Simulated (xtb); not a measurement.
xtb input:

```bash
xtb mol.xyz --gfn 1 --sp --chrg -1 --uhf 0
```
mol.xyz:
```
10

C      0.00338377     0.10886783     0.55856994
C     -0.00493192     1.40362732    -0.22443988
C      0.00154860    -1.23332597    -0.22868881
H     -0.86721713     0.06866735     1.23737251
H      0.88297494     0.07298702     1.22592807
H      0.00802955    -2.13036317     0.42385519
H      0.88047196     1.44474346    -0.88717900
H     -0.89911906     1.44035123    -0.87554232
H     -0.88326491    -1.28787415    -0.87278214
H      0.87812193    -1.28352684    -0.88429978
```

Question: What final total energy does it print?

Answer: -10.24099 Eh (GFN1-xTB).
